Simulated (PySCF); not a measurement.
An unknown is described by computed data only.

Formula: C5HN.

| Property | Result |
| --- | --- |
| Rotational structure | rotational constant B (linear): 1.323 GHz [PBE0-D3(BJ)/def2-SVP] |
| Polarisability | 72.5 au [CAM-B3LYP/def2-SVPD] |
| 13C NMR | chemical shifts (computed TMS as zero) by class: 111.3 (1 C), 72.1 (1 C), 70.7 (1 C), 68.2 (1 C), 51.7 (1 C) ppm [GIAO B97-2/pcSseg-2] |
| Couplings | largest of the computed one-bond spin–spin couplings (means over like bonds): 13C–1H +289.6, 13C–13C +258.1, 13C–13C +233.2, 13C–13C +184.8, 13C–13C +181.5, 15N–13C -22.1 Hz [B3LYP/pcJ-1] |
| 1H NMR | chemical shifts (computed TMS as zero) by class: 1.61 (1 H) ppm [GIAO B97-2/pcSseg-2] |
| Valence photoelectron | vertical ionisation energy: 10.41 eV [ΔSCF CAM-B3LYP/def2-SVPD] |
| UV, first state | lowest singlet excitation: 3.98 eV (312 nm, f = 0.000) [TDDFT CAM-B3LYP/def2-SVPD] |
| Dipole | 4.72 D [CAM-B3LYP/def2-SVPD] |
| NMR, other nuclei | isotropic shieldings of nuclei other than C and H, by class: -39 (1 N) ppm [GIAO B97-2/pcSseg-2] |

Electronic properties: PySCF, gas phase, density fitting. Levels stand in brackets. Geometry: PBE0-D3(BJ)/def2-SVP; no solvent, vibrations or thermal averaging. NMR classes are plain means over equivalent atoms (diastereotopic ones count apart unless rotation or inversion swaps them), as if these changed places fast.

Question: Propose a structure and show how it fits.

Answer: Numbering: `[CH:1]#[C:2][C:3]#[C:4][C:5]#[N:6]`. Its formula, C5HN, gives 6 degrees of unsaturation: 0 rings and 6 π bonds in the structure found. 5 carbons fall into 5 classes; from least to most shielded: nitrile carbon [C5] (111.3 ppm), terminal alkyne carbon [C1] (72.1 ppm), alkyne carbon [C2] (70.7 ppm), alkyne carbon [C3] (68.2 ppm), alkyne carbon [C4] (51.7 ppm). The one hydrogen (1.61 ppm): alkyne hydrogen. The other shieldings belong to: -39 ppm, nitrile nitrogen [N6]. The couplings run between: +289.6 Hz, terminal alkyne carbon [C1] and its hydrogen; +258.1 Hz, alkyne carbon [C3] and alkyne carbon [C4]; +233.2 Hz, terminal alkyne carbon [C1] and alkyne carbon [C2]; +184.8 Hz, alkyne carbon [C2] and alkyne carbon [C3]; +181.5 Hz, alkyne carbon [C4] and nitrile carbon [C5]; -22.1 Hz, nitrile nitrogen [N6] and nitrile carbon [C5]. The optimised geometry has point group C∞v and is a linear rotor. Structure: `C#CC#CC#N`. Computed isomers that give other values at the same levels: `[C-]#[N+]C#CC#C` (smallest rotational constant: 1.394 GHz; this holds for the one conformer computed). The assignments are read from this structure; whether some other isomer fits the data as well wasn't checked.

Wall times with 7 atoms in the input: B3LYP/pcJ-1 indirect spin-spin coupling, 13 s; B97-2/pcSseg-2 NMR shielding, 15 s; PBE0-D3(BJ)/def2-SVP geometry optimisation (2 runs), 16 to 21 s each; TDDFT CAM-B3LYP/def2-SVPD, 25 s. They ran on one thread of Intel Xeon Platinum 8375C (where recorded). Each time covers all that its run computed. Some hosts were shared, so the times are rough.
